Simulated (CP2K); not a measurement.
**C3H3F (SMILES C=C=CF) at PBE0-D3(BJ)/DZVP-MOLOPT-PBE0-GTH (core potential, admm exchange BECKE88X, admm type ADMMS, ngrids 5)**

Aim: the energy change on altering one bond length of C3H3F at PBE0-D3(BJ)/DZVP-MOLOPT-PBE0-GTH (core potential, admm exchange BECKE88X, admm type ADMMS, ngrids 5), from 2 runs. 

Program for the calculation: CP2K 2026.2.

3 further runs of the same task are left out: 3 set aside as unsound or not needed.

## 1. Starting point

The species is C3H3F (7 atoms), meant as a singlet with charge 0. SMILES: `C=C=CF`. Geometry: relaxed at GFN2-xTB.

Bond lengths: C1–C2 1.293 Å, C2–C3 1.297 Å, C3–F4 1.353 Å, C1–H5 1.079 Å, C1–H6 1.079 Å, C3–H7 1.081 Å. Angles: C1–C2–C3 179.5°, C2–C3–F4 122.8°, C2–C1–H5 121.7°, C2–C1–H6 121.7°, C2–C3–H7 125.2°, F4–C3–H7 112.1°, H5–C1–H6 116.6°.

## 2. Energy and one-electron properties at PBE0-D3(BJ)/DZVP-MOLOPT-PBE0-GTH (core potential, admm exchange BECKE88X, admm type ADMMS, ngrids 5)

The input, gas.inp:

```
&FORCE_EVAL
  METHOD QUICKSTEP
  &DFT
    BASIS_SET_FILE_NAME BASIS_MOLOPT_UZH
    BASIS_SET_FILE_NAME BASIS_ADMM_UZH
    POTENTIAL_FILE_NAME POTENTIAL_UZH
    # Quickstep
    &QS
      METHOD GAPW
      EPS_DEFAULT 1.0E-10
    &END
    &MGRID
      CUTOFF 250
      REL_CUTOFF 50
      NGRIDS 5
    &END
    &POISSON
      PERIODIC NONE
      POISSON_SOLVER WAVELET
    &END
    # self-consistent field
    &SCF
      SCF_GUESS ATOMIC
      EPS_SCF 1.0E-06
      MAX_SCF 100
      ADDED_MOS 3
      &DIAGONALIZATION
        ALGORITHM STANDARD
      &END
      &MIXING
        METHOD DIRECT_P_MIXING
        ALPHA 0.4
      &END
    &END
    # exchange and correlation
    &XC
      &XC_FUNCTIONAL
        &PBE
          SCALE_X 0.75
          SCALE_C 1.0
        &END
      &END
      # exact exchange
      &HF
        FRACTION 0.25
        &SCREENING
          EPS_SCHWARZ 1.0E-09
        &END
        &MEMORY
          MAX_MEMORY 1050
        &END
      &END
      &VDW_POTENTIAL
        POTENTIAL_TYPE PAIR_POTENTIAL
        &PAIR_POTENTIAL
          TYPE DFTD3(BJ)
          PARAMETER_FILE_NAME dftd3.dat
          REFERENCE_FUNCTIONAL PBE0
          R_CUTOFF 15
        &END
      &END
    &END
    &AUXILIARY_DENSITY_MATRIX_METHOD
      ADMM_TYPE ADMMS
      EXCH_CORRECTION_FUNC BECKE88X
    &END
    &PRINT
      &MOMENTS
        PERIODIC F
        REFERENCE COM
        MAX_MOMENT 1
      &END
      &MO ON
        ENERGIES T
        OCCUPATION_NUMBERS T
        NDIGITS 6
        &EACH
          QS_SCF 0
        &END
        ADD_LAST NUMERIC
      &END
      &HIRSHFELD OFF
      &END
      &E_DENSITY_CUBE
        STRIDE 2 2 2
      &END
      &ELF_CUBE
        STRIDE 2 2 2
      &END
      &V_HARTREE_CUBE
        STRIDE 2 2 2
      &END
      &OVERLAP_CONDITION ON
      &END
      &KINETIC_ENERGY ON
      &END
    &END
  &END
  &SUBSYS
    # vacuum box
    &CELL
      ABC 10.7 10.7 10.7
      PERIODIC NONE
    &END
    &COORD
      C      4.602840     6.245800     5.417810
      C      5.493630     5.308740     5.430380
      C      6.382500     4.365130     5.453020
      F      6.531110     3.475190     4.445030
      H      3.613570     6.093980     5.820860
      H      4.815950     7.224810     5.017280
      H      7.086430     4.191480     6.254970
    &END
    &KIND C
      BASIS_SET ORB DZVP-MOLOPT-PBE0-GTH-q4
      BASIS_SET AUX_FIT admm-dz-q4
      POTENTIAL GTH-PBE0-q4
    &END
    &KIND F
      BASIS_SET ORB DZVP-MOLOPT-PBE0-GTH-q7
      BASIS_SET AUX_FIT admm-dz-q7
      POTENTIAL GTH-PBE0-q7
    &END
    &KIND H
      BASIS_SET ORB DZVP-MOLOPT-PBE0-GTH-q1
      BASIS_SET AUX_FIT admm-dz-q1
      POTENTIAL GTH-PBE0-q1
    &END
  &END
  &PRINT
    &FORCES ON
    &END
  &END
&END

&GLOBAL
  PROJECT_NAME gas
  RUN_TYPE ENERGY_FORCE
  PRINT_LEVEL MEDIUM
&END
```

Started as:

```bash
$ OMP_NUM_THREADS=1 cp2k.psmp gas.inp > gas.out
```

Standard output:

```text
CP2K| version string:                                       CP2K version 2026.2
 CP2K| Input file name                                                   gas.inp

 GLOBAL| Basis set file name                                    BASIS_MOLOPT_UZH
 GLOBAL| Potential file name                                       POTENTIAL_UZH
 GLOBAL| Coordinate file name                                      __STD_INPUT__
 GLOBAL| Method name                                                        CP2K
 GLOBAL| Project name                                                        gas
 GLOBAL| Run type                                                   ENERGY_FORCE
 GLOBAL| FFT library                                                       FFTW3
 GLOBAL| Diagonalization library                                       ScaLAPACK
 GLOBAL| Global print level                                               MEDIUM
 GLOBAL| Total number of message passing processes                             1
 GLOBAL| Number of threads for this process                                    1
 GLOBAL| CPU model name                                                  UNKNOWN

 CELL| Volume [angstrom^3]:                                          1225.043000
 CELL| Vector a [angstrom]:      10.700     0.000     0.000   |a| =    10.700000
 CELL| Vector b [angstrom]:       0.000    10.700     0.000   |b| =    10.700000
 CELL| Vector c [angstrom]:       0.000     0.000    10.700   |c| =    10.700000
 CELL| Angle (b,c), alpha [degree]:                                    90.000000
 CELL| Angle (a,c), beta  [degree]:                                    90.000000
 CELL| Angle (a,b), gamma [degree]:                                    90.000000
 CELL| Numerically orthorhombic:                                             YES
 CELL| Periodicity                                                          NONE

 GENERATE|  Preliminary Number of Bonds generated:                             0
 GENERATE|  Achieved consistency in connectivity generation.

 DFT| Spin restricted Kohn-Sham (RKS) calculation                            RKS
 DFT| Multiplicity                                                             1
 DFT| Number of spin states                                                    1
 DFT| Charge                                                                   0
 DFT| Self-interaction correction (SIC)                                       NO
 DFT| Cutoffs: density                                              1.000000E-10
 DFT|          gradient                                             1.000000E-10
 DFT|          tau                                                  1.000000E-10
 DFT|          cutoff_smoothing_range                               0.000000E+00
 DFT| XC density smoothing                                                  NONE
 DFT| XC derivatives                                                          PW

 FUNCTIONAL| PBE:

 vdW POTENTIAL|                                                   Pair Potential
 vdW POTENTIAL|          DFT-D3 (Version 3.1)
 vdW POTENTIAL|          Potential Form: S. Grimme et al, JCP 132: 154104 (2010)
 vdW POTENTIAL|          BJ Damping: S. Grimme et al, JCC 32: 1456 (2011)
 vdW POTENTIAL|          Cutoff Radius [Bohr]:                             28.35
 vdW POTENTIAL|          s6 Scaling Factor:                               1.0000
 vdW POTENTIAL|          a1 Damping Factor:                               0.4145
 vdW POTENTIAL|          s8 Scaling Factor:                               1.2177
 vdW POTENTIAL|          a2 Damping Factor:                               4.8593
 vdW POTENTIAL|          Cutoff for CN calculation:                   0.1000E-05

 QS| Method:                                                                GAPW
 QS| Density plane wave grid type                        NON-SPHERICAL FULLSPACE
 QS| Number of grid levels:                                                    5
 QS| Density cutoff [a.u.]:                                                125.0
 QS| Multi grid cutoff [a.u.]: 1) grid level                               125.0
 QS|                           2) grid level                                41.7
 QS|                           3) grid level                                13.9
 QS|                           4) grid level                                 4.6
 QS|                           5) grid level                                 1.5
 QS| Grid level progression factor:                                          3.0
 QS| Relative density cutoff [a.u.]:                                        25.0
 QS| Interaction thresholds: eps_pgf_orb:                                1.0E-05
 QS|                         eps_filter_matrix:                          0.0E+00
 QS|                         eps_core_charge:                            1.0E-12
 QS|                         eps_rho_gspace:                             1.0E-10
 QS|                         eps_rho_rspace:                             1.0E-10
 QS|                         eps_gvg_rspace:                             1.0E-05
 QS|                         eps_ppl:                                    1.0E-02
 QS|                         eps_ppnl:                                   1.0E-07
 QS| GAPW|      One center basis from orbital basis primitives
 QS| GAPW|                   eps_fit:                                    1.0E-04
 QS| GAPW|                   eps_iso:                                    1.0E-12
 QS| GAPW|                   eps_svd:                                    1.0E-08
 QS| GAPW|                   eps_cpc:                                    1.0E-10
 QS| GAPW|   atom-r-grid: quadrature:                                     GC_LOG
 QS| GAPW|      atom-s-grid:  max l :                                          4
[... 241 lines left out ...]
  Step     Update method      Time    Convergence         Total energy    Change
[... 13 lines left out ...]
    15 DIIS/Diag.  0.58E-05    1.4     0.00000460       -42.9225960558  1.51E-12
    16 DIIS/Diag.  0.99E-06    1.4     0.00000032       -42.9225960559 -2.86E-11

  *** SCF run converged in    16 steps ***

  Electronic density on regular grids:        -20.8595177819        1.1404822181
  Core density on regular grids:               22.0000000000       -0.0000000000
  Hard and soft densities (Lebedev):          -89.2764384138      -88.1359566113
  Total Rho_soft + Rho1_hard - Rho1_soft      -21.9999995845
  Total charge density (r-space):               0.0000004155
  Total Rho_soft + Rho0_soft (g-space):         0.0000003466

  Overlap energy of the core charge distribution:               0.00000617864446
  Self energy of the core charge distribution:               -109.62307772271947
  Core Hamiltonian energy:                                     32.01014395676604
  Hartree energy:                                              56.24003458796511
  Exchange-correlation energy:                                 -6.92809341081434
  Hartree-Fock Exchange energy:                                -2.46950139117778
  Dispersion energy:                                           -0.00301133429619

  GAPW| Exc from hard and soft atomic rho1:                    -1.38758711196259
  GAPW| local Eh = 1 center integrals:                        -10.76150980827978

  Total energy:                                               -42.92259605587454

 MO| EIGENVALUES AND OCCUPATION NUMBERS
 MO|
 MO|  Index      Eigenvalue [a.u.]        Eigenvalue [eV]             Occupation
 MO|      1              -1.280664             -34.848646               2.000000
 MO|      2              -0.848487             -23.088514               2.000000
 MO|      3              -0.753238             -20.496660               2.000000
[... 10 lines of this table left out ...]
 MO|     14               0.174847               4.757825               0.000000
 MO| Sum:                                                              22.000000
 MO| E(Fermi):           -0.277070 a.u.         -7.539467 eV
 MO| Band gap:            0.250337 a.u.          6.812020 eV

 The electron density is written in Cube    file format to the file:

 gas-ELECTRON_DENSITY-1_0.cube

 Soft electronic charge (R-space) :      -20.8595181585
 Hard electronic charge (R-space) :       -1.1404818019
 Total electronic charge (R-space):      -21.9999999604

 !-----------------------------------------------------------------------------!
                     Mulliken Population Analysis

 #  Atom  Element  Kind  Atomic population                           Net charge
       1     C        1          4.091690                             -0.091690
       2     C        1          3.898084                              0.101916
       3     C        1          3.863800                              0.136200
       4     F        2          7.230494                             -0.230494
       5     H        3          0.967345                              0.032655
       6     H        3          0.967356                              0.032644
       7     H        3          0.981231                              0.018769
 # Total charge                             22.000000                  0.000000

 !-----------------------------------------------------------------------------!
  Electronic kinetic energy:                                  33.68473480326507

 ELECTRIC/MAGNETIC MOMENTS
  Reference Point [Bohr]             10.99064162      8.94757729      9.68282300
  Charges
    Electronic=    -22.00000000    Core=    22.00000000    Total=     0.00000000
  Dipoles are based on the traditional operator.
  Dipole moment [Debye]
    X= -0.5323277E+00 Y=  0.1387959E+01 Z=  0.1139600E+01  Total=      1.8730961

 *** WARNING in qs_scf_post_gpw.F:1989 :: ELF not implemented for GAPW ***
 *** calculations!                                                     ***

 ENERGY| Total FORCE_EVAL ( QS ) energy [hartree]            -42.922596055874699

 FORCES| Atomic forces [hartree/bohr]
 FORCES|   Atom     x               y               z               |f|
 FORCES|      1 -1.32612954E-02  1.59012582E-02  1.58778772E-03   2.07661512E-02
 FORCES|      2  2.48140566E-03 -6.74758479E-03 -4.97116897E-03   8.74069765E-03
 FORCES|      3  1.42750376E-02 -4.03366253E-03  1.52225788E-02   2.12549768E-02
[... 4 lines of this table left out ...]
 FORCES| Sum     3.05296569E-05  2.00238574E-05 -1.32213111E-04
 FORCES| Total atomic force                                       1.37161662E-04

 MEMORY| Estimated peak process memory [MiB]                                 694

 -------------------------------------------------------------------------------
 ----                             MULTIGRID INFO                            ----
 -------------------------------------------------------------------------------
 count for grid        1:          16868          cutoff [a.u.]          125.00
 count for grid        2:           4649          cutoff [a.u.]           41.67
 count for grid        3:           2231          cutoff [a.u.]           13.89
 count for grid        4:            196          cutoff [a.u.]            4.63
 count for grid        5:              0          cutoff [a.u.]            1.54
 total gridlevel count  :          23944

 -------------------------------------------------------------------------------
 -                                                                             -
 -                                T I M I N G                                  -
 -                                                                             -
 -------------------------------------------------------------------------------
 SUBROUTINE                       CALLS  ASD         SELF TIME        TOTAL TIME
                                MAXIMUM       AVERAGE  MAXIMUM  AVERAGE  MAXIMUM
 CP2K                                 1  1.0    0.015    0.015   26.343   26.343
 qs_forces                            1  2.0    0.000    0.000   25.818   25.818
 qs_energies                          1  3.0    0.000    0.000   24.178   24.178
 rebuild_ks_matrix                   17  6.8    0.000    0.000   23.940   23.940
 qs_ks_build_kohn_sham_matrix        17  7.8    0.002    0.002   23.940   23.940
 scf_env_do_scf                       1  4.0    0.000    0.000   23.833   23.833
 scf_env_do_scf_inner_loop           16  5.0    0.001    0.001   23.833   23.833
 qs_ks_update_qs_env                 16  6.0    0.000    0.000   22.310   22.310
 qs_vxc_create                       34  8.8    0.001    0.001   13.775   13.775
 xc_vxc_pw_create                    34  9.8    0.197    0.197   13.774   13.774
 fft_wrap_pw1pw2                    680 11.5    0.011    0.011   13.489   13.489
 fft_wrap_pw1pw2_130                408 12.8    0.075    0.075   13.107   13.107
 fft3d_s                            681 13.5    8.430    8.430    8.441    8.441
 xc_rho_set_and_dset_create          34 10.8    0.762    0.762    8.261    8.261
 xc_pw_derive                       204 11.8    0.001    0.001    7.192    7.192
 -------------------------------------------------------------------------------

 -------------------------------------------------------------------------------
```

Wall time 27 s (1 thread of Arm Neoverse V1, shared host); peak memory 0.71 GiB.

Atomic charges (e):

| atom | Mulliken |
| --- | --- |
| C1 | -0.092 |
| C2 | +0.102 |
| C3 | +0.136 |
| F4 | -0.230 |
| H5 | +0.033 |
| H6 | +0.033 |
| H7 | +0.019 |

(Continued in part 2 of 2.)
